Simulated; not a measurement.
# C3H5NS: ladder of methods at one geometry, by script

How do the methods compare on C3H5NS, in result and in cost? A script is to give a ladder of methods at one geometry; the system is C3H5NS. SMILES: CSCC#N.

Computed with the Python package of the program. The levels of theory stand in the script.

### 1 The structure

Bond lengths: C1–S2 1.823 Å, S2–C3 1.825 Å, C3–C4 1.465 Å, C4–N5 1.157 Å, C1–H6 1.110 Å, C1–H7 1.110 Å, C1–H8 1.109 Å, C3–H9 1.109 Å, C3–H10 1.110 Å. Angles: C1–S2–C3 95.7°, S2–C1–H6 110.3°, S2–C1–H7 110.1°, S2–C1–H8 109.0°, H6–C1–H7 109.8°, H6–C1–H8 108.8°, H7–C1–H8 108.8°, S2–C3–C4 110.2°, S2–C3–H9 108.7°, S2–C3–H10 110.9°, C4–C3–H9 108.7°, C4–C3–H10 109.9°, H9–C3–H10 108.5°, C3–C4–N5 180.0°.

The script holds or builds the structure itself.

### 2 The script

methods_c3h5ns.py

```python
'''One geometry of C3H5NS, method by method.'''

from pathlib import Path
import warnings

import dft as az
from ase import Atoms
import numpy as np

warnings.simplefilter('ignore', az.DeckWarning)

atoms = Atoms(['C', 'S', 'C', 'C', 'N', 'H', 'H', 'H', 'H', 'H'], positions=[
    [-1.4899, 0.1184, 0.4227],
    [-0.5318, -1.2652, -0.2774],
    [0.9035, -0.2564, -0.7785],
    [1.731, 0.059, 0.3886],
    [2.3844, 0.3086, 1.3105],
    [-0.931, 0.5917, 1.2563],
    [-1.7026, 0.8725, -0.3634],
    [-2.4522, -0.2707, 0.8138],
    [1.5129, -0.8395, -1.4991],
    [0.5757, 0.6814, -1.2736],
])
c3h5ns = az.Crystal.molecule_from_ase(atoms)

base = (
    c3h5ns.calculation()
    .basis(gaussian='cc-pVDZ')
    .accuracy('medium')
)

print('functional    E (Ha)        dipole (D)   HOMO (eV)  LUMO (eV)')
for name in ['b3lyp', 'r2scan0', 'lc_wpbe', 'pbe', 'blyp', 'hse06']:
    data = base.functional(name).forces().orbitals().run(runs_dir='runs').report
    lines = Path(data['orbitals_path']).read_text().splitlines()
    field_of = lambda key: [line.split('=')[1].strip() for line in lines if line.startswith(key)]
    orbitals = [(27.211386 * float(e), s, float(n)) for e, s, n in zip(field_of('Ene='), field_of('Spin='), field_of('Occup='))]
    homo = max(e for e, _, n in orbitals if n > 0.5)
    lumo = min(e for e, _, n in orbitals if n < 0.5)
    dipole = 4.803205 * np.linalg.norm(data['charge_distribution']['dipole_moment_e_ang'])
    print(f'{name:10s} {data["free_energy_ev"] / 27.211386246:14.6f} {dipole:9.3f} {homo:11.3f} {lumo:10.3f}')
```

### 3 What the engine is handed

The engine receives this input (first run):

```yaml
crystal:
  periodic: [false, false, false]
  atoms:
    - { symbol: C, position_ang: [-1.4899, 0.1184, 0.4227] }
    - { symbol: S, position_ang: [-0.5318, -1.2652, -0.2774] }
    - { symbol: C, position_ang: [0.9035, -0.2564, -0.7785] }
    - { symbol: C, position_ang: [1.731, 0.059, 0.3886] }
    - { symbol: "N", position_ang: [2.3844, 0.3086, 1.3105] }
    - { symbol: H, position_ang: [-0.931, 0.5917, 1.2563] }
    - { symbol: H, position_ang: [-1.7026, 0.8725, -0.3634] }
    - { symbol: H, position_ang: [-2.4522, -0.2707, 0.8138] }
    - { symbol: H, position_ang: [1.5129, -0.8395, -1.4991] }
    - { symbol: H, position_ang: [0.5757, 0.6814, -1.2736] }
accuracy: medium
basis:
  gaussian:
    orbitals: cc-pVDZ
hamiltonian:
  xc: b3lyp
output:
  orbitals: {}
  forces: true
```

### 4 Running it

Command:

```sh
$ python methods_c3h5ns.py
```

What it wrote:

```text
functional    E (Ha)        dipole (D)   HOMO (eV)  LUMO (eV)
b3lyp         -570.271802     3.371      -6.704     -0.132
r2scan0       -570.101583     3.508      -7.189      0.128
lc_wpbe       -570.019177     3.411      -9.758      2.480
pbe           -569.862139     3.304      -5.678     -0.958
blyp          -570.175247     3.275      -5.489     -0.770
hse06         -569.894633     3.417      -6.587     -0.334
```

It took 45 s on 1 thread of Arm Neoverse N1, shared host; peak memory 0.28 GiB.

### 5 What changed from run to run

The engine's inputs for some of the other runs:

Run 3, against run 1:

```diff
@@ -19 +19 @@
-  xc: b3lyp
+  xc: lc_wpbe
```

Run 4, against run 1:

```diff
@@ -19 +19 @@
-  xc: b3lyp
+  xc: pbe
```

Run 5, against run 1:

```diff
@@ -19 +19 @@
-  xc: b3lyp
+  xc: blyp
```

Lines on the test bed's own set-up are left out of the output.

### 6 What each run gave

From the records of these 6 runs:

```csv
run,functional,energy (eV),SCF cycles,CPU time (s)
1,b3lyp,-15517.8863,18,7.2
2,r2scan0,-15513.2544,18,12
3,lc_wpbe,-15511.0120,17,6.5
4,pbe,-15506.7388,19,5.4
5,blyp,-15515.2589,19,5.4
6,hse06,-15507.6230,18,7.8
```

Totals hang on method, basis and potentials, so only like runs compare.

The fields below are those of run 1.

### 7 Pictures from the orbitals

The fields below are evaluated on a grid from the run's orbitals.

Frontier orbitals at B3LYP/cc-pVDZ, with the share of their density that lies nearest to each atom:

```csv
orbital,energy (eV),lies on
HOMO-1,-8.83,N5 34 %; S2 26 %; C4 20 %
HOMO,-6.70,S2 81 %
LUMO,-0.13,"S2 38 %; N5 17 %; C3, C4 about 13 % each"
```

ELF in a plane through or near 5 of the atoms.

Ten even steps from ' ' (0.00) to '@' (1.00):
```
                                                        
                                                        
            ::--==--..                                  
          ==##%%%%##++..                                
        --##@@@@@@@@##==::      --==..                  
        --##@@##**++##==::    ==%%@@##--                
        ::**##++::++##**--    %%@@@@@@++                
        ::==**##%%++****==  ..%%@@@@%%++::----..        
        ..--++##++--..**--    **%%@@##**%%%%%%==..      
          ..==++**++####==    ==**==::**@@@@@@**::      
              ..==**==--++++--==**====**##%%##==..      
            ..--####--::++**==========------::          
            **@@@@@@%%==++======--......                
          ::%%@@@@@@%%--::::--++==..                    
            **@@@@@@**    ..::++==::                    
            ..==**++..      ..----..                    
                                                        
                                                        
                                                        
                                                        
```
The map spans 10.3 Å across and 8.8 Å up, centred on the molecule. Atoms in the plane (x, y in Å): C1 (1.5, 0.1), C3 (-1.0, -0.6), C4 (-1.6, 0.7), N5 (-2.1, 1.8), H6 (1.2, 1.2).

log10 of the density (e/Å³) in the same plane.

Ten even steps from '0' (-4.0) to '9' (1.4):
```
0000000000000000000000000000
0000001121100000000000000000
0000123333321000000000000000
0001234555432111111000000000
0002356777644323333221000000
0013457898654334444432100000
0013457788765445665543211000
0012356788765446776654322000
0002346679866556777765432100
0002345677776556789776532100
0001234567787666777766532100
0000134567997666666655422000
0000134577777666655543321000
0000134566665555544332110000
0000123455544444443321000000
0000012344333333332100000000
0000001112211222210000000000
0000000000000000000000000000
0000000000000000000000000000
0000000000000000000000000000
```
The map spans 10.3 Å across and 8.8 Å up, centred on the molecule. Atoms in the plane (x, y in Å): C1 (1.5, 0.1), C3 (-1.0, -0.6), C4 (-1.6, 0.7), N5 (-2.1, 1.8), H6 (1.2, 1.2).

On the surface of density 0.002 e/bohr³ the electrostatic potential runs from -1.70 V near N5 to 1.48 V near H10.

### 8 What came out

| quantity | value |
| --- | --- |
| runs compared | 6 |
| HOMO-LUMO gap of the mean field (B3LYP/cc-pVDZ) | 6.57 eV |

**Reading.** All 6 runs converged, in 17 to 19 cycles. Caveats:
- The geometry is a force-field or estimated start, not a minimum of this method, and the basis set is short of its limit. A lower total doesn't mark the better method: functionals have no common bound, and MP2 and coupled cluster aren't variational.
- b3lyp holds the VWN-RPA fit, as in Gaussian; the form of ORCA and Turbomole is b3lyp5.
- Levels such as HOMO and LUMO are orbital energies: with these approximate functionals they aren't the ionisation energy and electron affinity, and their gap isn't the fundamental gap.
- For Al to Cl the sets with a tight d function, cc-pV(X+d)Z, are usual.
- hse06 follows the composition of plane-wave codes, whose totals differ by tens of mHa, up to about 0.1 Ha, from the form usual in Gaussian-basis programs (wpbeh).
